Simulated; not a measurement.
1T (CdI2-type) PtS2, treated with PBE-D3(BJ) (PAW).

Rigid layers of the crystal as relaxed at this level are moved apart or together:

| run | k mesh | layer repeat (Å) | energy against free layers (meV/Å²) | gap on the mesh (eV) |
|---|---|---|---|---|
| 1 | 12×12×8 | 4.74 | -36.18 | 0.190 |
| 2 | 12×12×8 | 4.89 | -35.20 | 0.452 |
| 3 | 12×12×8 | 5.04 | -33.64 | 0.665 |
| 4 | 12×12×6 | 5.24 | -31.04 | 0.793 |
| 5 | 12×12×6 | 5.3971 | -28.77 | 0.905 |
| 6 | 12×12×6 | 5.54 | -26.64 | 1.007 |
| 7 | 12×12×6 | 5.5971 | -25.79 | 1.047 |
| 8 | 12×12×6 | 5.9971 | -20.08 | 1.295 |
| 9 | 12×12×6 | 6.04 | -19.51 | 1.314 |
| 10 | 12×12×6 | 6.5971 | -13.20 | 1.500 |
| 11 | 12×12×6 | 7.04 | -9.61 | 1.586 |
| 12 | 12×12×4 | 8.5971 | -3.41 | 1.718 |
| 13 | 12×12×4 | 9.04 | -2.62 | 1.730 |

The lowest energy of these points lies at a layer repeat of 4.74 Å, the shortest one run. The energy is still falling there, so the points don't bracket the minimum of the curve.

Spin–orbit coupling is not included.
